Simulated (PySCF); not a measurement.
# H2S (hydrogen sulfide): FCI/SBKJC (core potential)

What is the energy change on altering one bond length of H2S (hydrogen sulfide) at FCI/SBKJC (core potential)? Input form: a Python script.

Program for the calculation: PySCF 2.14.0.

8 further runs of the same task are left out: 8 set aside as unsound or not needed.

**1. Starting point**

The species is H2S (3 atoms), meant as a singlet with charge 0. As SMILES, `S`. The coordinates come from a PBE0-D4/def2-TZVP relaxation.

Bond lengths: S1–H2 1.341 Å, S1–H3 1.341 Å. Angles: H2–S1–H3 92.3°.

**2. A single-point energy at FCI/SBKJC (core potential)**

The input, run.py:

```python
# S
from pyscf import gto, mcscf
from pyscf import fci

mol = gto.M(
    atom='''
S      0.495500    -0.280600     0.243900
H      0.097900     0.997700     0.162400
H     -0.593400    -0.717100    -0.406300
''',
    max_memory=1860,
    charge=0,
    verbose=3,
    spin=0,
    basis='sbkjc',
    ecp={'S': 'sbkjc'},
)

mf = mol.RHF()
mf.conv_tol = 1e-10
mf.kernel()
if not mf.converged:
    mf = mf.newton().run(mf.mo_coeff, mf.mo_occ)

cas = mcscf.CASCI(mf, mf.mo_coeff.shape[-1] - 0, (mol.nelec[0] - 0, mol.nelec[1] - 0))  # full CI above the frozen core
cas.fcisolver = fci.direct_spin0.FCI(mol)  # even spin states alone
cas.kernel()
print('<S^2> = %.4f' % cas.fcisolver.spin_square(cas.ci, cas.ncas, cas.nelecas)[0])
e_tot = cas.e_tot
print('E(%s) = %.9f' % ('FCI', e_tot))
```

Command:

```sh
OMP_NUM_THREADS=1 python run.py
```

Output:

```text
converged SCF energy = -11.0506729177533
CASCI E = -11.1149088981763  E(CI) = -16.1230407106745  S^2 = 0.0000000
<S^2> = 0.0000
E(FCI) = -11.114908898
```

Wall time 2.9 s (1 thread of Arm Neoverse V1, shared host); peak memory 0.16 GiB.

**3. The distorted shape at the same level**

The input, start.xyz:

```xyz
3

S      1.039950    -0.062350     0.569000
H      0.642350     1.215950     0.487500
H     -0.593400    -0.717100    -0.406300
```

The input, run.py:

```python
from pyscf import gto, scf, mcscf
from pyscf import fci

molecule = gto.Mole()
molecule.atom = 'start.xyz'
molecule.ecp = {'S': 'sbkjc'}
molecule.basis = 'sbkjc'
molecule.max_memory = 1860
molecule.verbose = 3
molecule.build()

mf = scf.RHF(molecule)
mf.conv_tol = 1e-10
mf.kernel()
if not mf.converged:
    mf = mf.newton().run(mf.mo_coeff, mf.mo_occ)

cas = mcscf.CASCI(mf, mf.mo_coeff.shape[-1] - 0, (molecule.nelec[0] - 0, molecule.nelec[1] - 0))  # full CI above the frozen core
cas.fcisolver = fci.direct_spin0.FCI(molecule)  # even spin states alone
cas.kernel()
print('<S^2> = %.4f' % cas.fcisolver.spin_square(cas.ci, cas.ncas, cas.nelecas)[0])
energy = cas.e_tot
print('E(%s) = %.9f' % ('FCI', energy))
```

Command:

```sh
OMP_NUM_THREADS=1 python run.py
```

Output:

```text
converged SCF energy = -10.9696245790343
CASCI E = -11.0614600436579  E(CI) = -15.2218743935908  S^2 = 0.0000000
<S^2> = 0.0000
E(FCI) = -11.061460044
```

Wall time 3.3 s (1 thread of Arm Neoverse V1, shared host); peak memory 0.17 GiB.

**4. What came out**

Level: FCI/SBKJC (core potential).

| quantity | value |
| --- | --- |
| first shape: total energy | -11.11491 Eh |
| first shape: dipole moment (Hartree–Fock density) | 2.06 D |
| first shape: HOMO energy (Hartree–Fock orbitals) | -10.60 eV |
| first shape: LUMO energy (Hartree–Fock orbitals) | 4.90 eV |
| first shape: HOMO–LUMO gap (Hartree–Fock orbitals) | 15.49 eV |
| first shape: correlation energy | -64.2 mEh |
| distorted shape: total energy | -11.06146 Eh |
| distorted shape: dipole moment (Hartree–Fock density) | 1.83 D |
| distorted shape: HOMO energy (Hartree–Fock orbitals) | -10.65 eV |
| distorted shape: LUMO energy (Hartree–Fock orbitals) | 0.53 eV |
| distorted shape: HOMO–LUMO gap (Hartree–Fock orbitals) | 11.18 eV |
| distorted shape: correlation energy | -91.8 mEh |
| energy change with the S1–H3 bond stretched from 1.341 to 2.012 Å | 1.454 eV |

With the S1–H3 bond stretched from 1.341 to 2.012 Å the energy rises by 1.45 eV (140 kJ/mol). The first shape isn't relaxed at this level, so the change isn't measured from a minimum.
